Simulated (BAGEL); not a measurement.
# RI-MP2/6-31G(d) (density fitting with qzvpp-jkfit, spherical functions) run of C2H4F2S (SMILES FC(F)CS)

What is the energy change on altering one bond length of C2H4F2S at RI-MP2/6-31G* (density fitting with qzvpp-jkfit, spherical functions)? 

The results are computed with BAGEL 1.2.2.

29 further runs of the same task are left out: 2 that didn't finish, 27 set aside as unsound or not needed.

## 1. Starting point

C2H4F2S: 9 atoms, total charge 0, spin state singlet. SMILES: `FC(F)CS`. The coordinates come from a GFN2-xTB relaxation. This is one conformer, not always the lowest.

Bond lengths: F1–C2 1.355 Å, C2–F3 1.355 Å, C2–C4 1.518 Å, C4–S5 1.821 Å, C2–H6 1.100 Å, C4–H7 1.089 Å, C4–H8 1.090 Å, S5–H9 1.331 Å. Some angles: F1–C2–F3 106.1°, F1–C2–C4 110.7°, F3–C2–C4 110.3°, C2–C4–S5 111.1°, F1–C2–H6 107.9°, F3–C2–H6 108.2°, C4–C2–H6 113.3°, C2–C4–H7 109.3°, C2–C4–H8 110.2°, S5–C4–H7 106.5°.

## 2. The energy at RI-MP2/6-31G(d) (density fitting with qzvpp-jkfit, spherical functions)

Contents of calc.json:

```json
{ "bagel" : [

{
  "title" : "molecule",
  "basis" : "6-31gs.json",
  "df_basis" : "qzvpp-jkfit",
  "angstrom" : true,
  "geometry" : [
    { "atom" : "F", "xyz" : [       0.424230,      -0.379680,       1.610590 ] },
    { "atom" : "C", "xyz" : [       0.820440,      -0.248610,       0.321280 ] },
    { "atom" : "F", "xyz" : [       1.556360,      -1.350740,       0.039950 ] },
    { "atom" : "C", "xyz" : [      -0.380080,      -0.167190,      -0.604080 ] },
    { "atom" : "S", "xyz" : [      -1.224760,       1.437670,      -0.441220 ] },
    { "atom" : "H", "xyz" : [       1.479670,       0.630100,       0.257760 ] },
    { "atom" : "H", "xyz" : [      -0.042570,      -0.236570,      -1.636920 ] },
    { "atom" : "H", "xyz" : [      -1.077510,      -0.976460,      -0.386960 ] },
    { "atom" : "H", "xyz" : [      -1.555780,       1.291470,       0.839600 ] }
  ]
},

{
  "title" : "hf"
},

{
  "title" : "mp2",
  "ncore" : 9
}

]}
```

The basis set 6-31G* is read from a file made from the Basis Set Exchange's data (not shown).

The run is started by

```
$ BAGEL_NUM_THREADS=1 BAGEL calc.json > calc.out
```

The program printed:

```text
* using 1 threads per process

  ===============================================================
  ===============================================================

  *** Geometry ***

  { "atom" : "F", "xyz" : [      0.801679,     -0.717491,      3.043574 ] },
  { "atom" : "C", "xyz" : [      1.550407,     -0.469805,      0.607131 ] },
  { "atom" : "F", "xyz" : [      2.941094,     -2.552529,      0.075495 ] },
  { "atom" : "C", "xyz" : [     -0.718247,     -0.315943,     -1.141546 ] },
  { "atom" : "S", "xyz" : [     -2.314461,      2.716803,     -0.833785 ] },
  { "atom" : "H", "xyz" : [      2.796171,      1.190716,      0.487096 ] },
  { "atom" : "H", "xyz" : [     -0.080446,     -0.447053,     -3.093330 ] },
  { "atom" : "H", "xyz" : [     -2.036199,     -1.845242,     -0.731248 ] },
  { "atom" : "H", "xyz" : [     -2.939998,      2.440525,      1.586614 ] },

  Number of auxiliary basis functions:      504

  Since a DF basis is specified, we compute 2- and 3-index integrals:
    o Being stored without compression. Storage requirement is 0.027 GB

  Number of basis functions:       82
  Number of electrons      :       50

    * METHOD: MOLECULE                             0.28

  *** RHF ***

  === Nuclear Repulsion ===
   235.7734427577

      * DIIS with orbital gradients will be used.

  === RHF iteration (6-31gs.json) ===
      0       -674.25673037          0.01872691           0.08
      1       -674.38933790          0.01127505           0.08
      2       -674.44170664          0.00152547           0.08
      3       -674.44349417          0.00033191           0.08
      4       -674.44357429          0.00010207           0.08
      5       -674.44358502          0.00002522           0.08
      6       -674.44358580          0.00000749           0.08
      7       -674.44358586          0.00000239           0.08
      8       -674.44358587          0.00000108           0.08
      9       -674.44358587          0.00000043           0.08
     10       -674.44358587          0.00000016           0.08
     11       -674.44358587          0.00000007           0.08
     12       -674.44358587          0.00000002           0.07
     13       -674.44358587          0.00000001           0.08
    * SCF iteration converged.

    * Permanent dipole moment:
           (    0.118448,    -0.095736,     0.256668) a.u.

    * METHOD: HF                                   1.27

  *** RHF ***

  === Nuclear Repulsion ===
   235.7734427577

      * DIIS with orbital gradients will be used.

  === RHF iteration (6-31gs.json) ===
      0       -674.44358587          0.00000000           0.08
    * SCF iteration converged.

    * Permanent dipole moment:
           (    0.118448,    -0.095736,     0.256669) a.u.

  === DF-MP2 calculation ===

    * freezing 9 orbitals
    * 3-index integral transformation done
    * assembly done

      MP2 correlation energy:   -0.7113195196      0.06

      MP2 total energy:       -675.1549053904

    * METHOD: MP2                                  0.24

  ===============================================================
```

It took 1.9 s on 1 thread of Arm Neoverse V1, shared host; peak memory 0.12 GiB.

## 3. The distorted shape, same level

Contents of input.json:

```json
{ "bagel" : [

{
  "title" : "molecule",
  "basis" : "6-31gs.json",
  "df_basis" : "qzvpp-jkfit",
  "angstrom" : "true",
  "geometry" : [
    { "atom" : "F", "xyz" : [    1.384640,   -0.444816,    2.350873 ] },
    { "atom" : "C", "xyz" : [    1.780850,   -0.313746,    1.061563 ] },
    { "atom" : "F", "xyz" : [    2.516770,   -1.415876,    0.780233 ] },
    { "atom" : "C", "xyz" : [   -0.380080,   -0.167190,   -0.604080 ] },
    { "atom" : "S", "xyz" : [   -1.224760,    1.437670,   -0.441220 ] },
    { "atom" : "H", "xyz" : [    2.440080,    0.564964,    0.998043 ] },
    { "atom" : "H", "xyz" : [   -0.042570,   -0.236570,   -1.636920 ] },
    { "atom" : "H", "xyz" : [   -1.077510,   -0.976460,   -0.386960 ] },
    { "atom" : "H", "xyz" : [   -1.555780,    1.291470,    0.839600 ] }
  ]
},
{
  "title" : "hf"
},
{
  "title" : "mp2",
  "ncore" : 9
}

]}
```

The basis set 6-31G* is read from a file made from the Basis Set Exchange's data (not shown).

The run is started by

```
$ BAGEL_NUM_THREADS=1 BAGEL input.json > input.out
```

The program printed:

```text
* using 1 threads per process

  ===============================================================
  ===============================================================

  *** Geometry ***

  { "atom" : "F", "xyz" : [      2.616590,     -0.840580,      4.442506 ] },
  { "atom" : "C", "xyz" : [      3.365319,     -0.592894,      2.006063 ] },
  { "atom" : "F", "xyz" : [      4.756006,     -2.675618,      1.474427 ] },
  { "atom" : "C", "xyz" : [     -0.718247,     -0.315943,     -1.141546 ] },
  { "atom" : "S", "xyz" : [     -2.314461,      2.716803,     -0.833785 ] },
  { "atom" : "H", "xyz" : [      4.611083,      1.067627,      1.886028 ] },
  { "atom" : "H", "xyz" : [     -0.080446,     -0.447053,     -3.093330 ] },
  { "atom" : "H", "xyz" : [     -2.036199,     -1.845242,     -0.731248 ] },
  { "atom" : "H", "xyz" : [     -2.939998,      2.440525,      1.586614 ] },

  Number of auxiliary basis functions:      504

  Since a DF basis is specified, we compute 2- and 3-index integrals:
    o Being stored without compression. Storage requirement is 0.027 GB

  Number of basis functions:       82
  Number of electrons      :       50

    * METHOD: MOLECULE                             0.28

  *** RHF ***

  === Nuclear Repulsion ===
   202.7491521594

      * DIIS with orbital gradients will be used.

  === RHF iteration (6-31gs.json) ===
      0       -674.04518425          0.01980708           0.09
      1       -674.16969385          0.01363557           0.08
      2       -674.24741179          0.00198025           0.08
      3       -674.25070016          0.00095225           0.08
      4       -674.25142645          0.00025885           0.08
      5       -674.25154514          0.00009933           0.08
      6       -674.25156181          0.00003899           0.08
      7       -674.25156487          0.00001157           0.08
      8       -674.25156505          0.00000630           0.08
      9       -674.25156509          0.00000283           0.08
     10       -674.25156510          0.00000124           0.08
     11       -674.25156510          0.00000050           0.08
     12       -674.25156510          0.00000018           0.08
     13       -674.25156510          0.00000008           0.08
     14       -674.25156510          0.00000003           0.08
     15       -674.25156510          0.00000002           0.08
     16       -674.25156510          0.00000001           0.09
    * SCF iteration converged.

    * Permanent dipole moment:
           (    0.354074,    -0.263834,     0.344410) a.u.

    * METHOD: HF                                   1.61

  *** RHF ***

  === Nuclear Repulsion ===
   202.7491521594

      * DIIS with orbital gradients will be used.

  === RHF iteration (6-31gs.json) ===
      0       -674.25156510          0.00000001           0.08
    * SCF iteration converged.

    * Permanent dipole moment:
           (    0.354074,    -0.263834,     0.344411) a.u.

  === DF-MP2 calculation ===

    * freezing 9 orbitals
    * 3-index integral transformation done
    * assembly done

      MP2 correlation energy:   -0.7458272258      0.06

      MP2 total energy:       -674.9973923246

    * METHOD: MP2                                  0.24

  ===============================================================
```

It took 2.2 s on 1 thread of Arm Neoverse V1, shared host; peak memory 0.12 GiB.

## 4. Summary of results

At RI-MP2/6-31G* (density fitting with qzvpp-jkfit, spherical functions), 9 core orbitals frozen:

```
                                                         quantity          value
                                        first shape: total energy  -675.15491 Eh
         first shape: correlation energy (9 core orbitals frozen)     -711.3 mEh
                                    distorted shape: total energy  -674.99739 Eh
     distorted shape: correlation energy (9 core orbitals frozen)     -745.8 mEh
energy change with the C2–C4 bond stretched from 1.518 to 2.732 Å       4.286 eV
```

**Reading.** One bond (distorted shape) is far stretched, which a spin-restricted single reference describes badly; perturbation theory on it can break down and give far too much correlation. With the C2–C4 bond stretched from 1.518 to 2.732 Å the energy rises by 4.29 eV (414 kJ/mol). The first shape isn't relaxed at this level, so the change isn't measured from a minimum. A restricted reference can't describe the breaking bond well at this length.
